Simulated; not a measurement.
A nudged elastic band was laid between two geometries of CH4NSi (7 atoms, charge 1, multiplicity 1).

Computed with RKS PBE-D4/def2-SVP.

```
movable images  : 7
climbing image  : yes
spring          : 5.0 eV/Å²
optimiser       : quadratic models (default)
start path      : through a guess of the saddle point
force threshold : 0.03 eV/Å
iteration limit : 60
end points      : relaxed
```

Initial state:

```xyz
7
Properties=species:S:1:pos:R:3
C -0.766 -1.689 0.192
N -0.290 -0.640 0.067
Si 0.480 1.059 -0.121
H -1.217 -2.684 0.309
H -0.045 1.467 -1.454
H -0.092 1.763 1.061
H 1.930 0.724 -0.054
```

Final state:

```xyz
7
Properties=species:S:1:pos:R:3
C -1.140 -0.943 1.119
N -0.461 -1.042 0.100
Si 0.392 0.789 -0.138
H -0.265 -1.802 -0.583
H -0.183 1.109 -1.474
H -0.162 1.526 1.033
H 1.818 0.363 -0.057
```

Which bonds break or form, and what moves?

Bonds broken: C1–H4. Bonds formed: N2–H4.

What energy profile does the band end with?

The run converged. The highest image is number 4 of 0 to 8, 2.93 eV above the first end and 0.64 eV above the last; the last end lies 2.29 eV above the first. Neighbouring images differ by up to 1.2 eV, so the band resolves the path poorly. A vibrational analysis at the climbing image gives 2 clearly imaginary modes (1193i, 112i cm⁻¹): a point of higher order, so a lower path passes nearby. The orbitals stay closed-shell, which can raise the energy where a bond breaks towards radicals; this wasn't checked here. Limits of this set-up: the dipole of an ion depends on the origin.

```
image  path coordinate (Å)  energy (eV)  C1–H4 (Å)  N2–H4 (Å)
    0                 0.00         0.00       1.10       2.26
    1                 0.49         0.08       1.09       2.25
    2                 0.99         0.52       1.08       2.16
    3                 1.48         1.77       1.11       1.80
    4                 1.97         2.93       1.29       1.31
    5                 2.45         2.46       1.76       1.07
    6                 2.93         2.34       2.03       1.04
    7                 3.41         2.31       2.08       1.04
    8                 3.89         2.29       2.10       1.04
```

What is the geometry of the highest image?


```xyz
7
Properties=species:S:1:pos:R:3
C -0.684 -1.863 0.798
N -0.315 -0.820 0.309
Si 0.434 0.915 -0.123
H -1.009 -1.647 -0.432
H -0.132 1.089 -1.490
H -0.180 1.722 0.968
H 1.886 0.603 -0.030
```

Time of the run: 2.3 min on 1 thread of Arm Neoverse V1, on a shared host, peak memory 0.23 GiB.
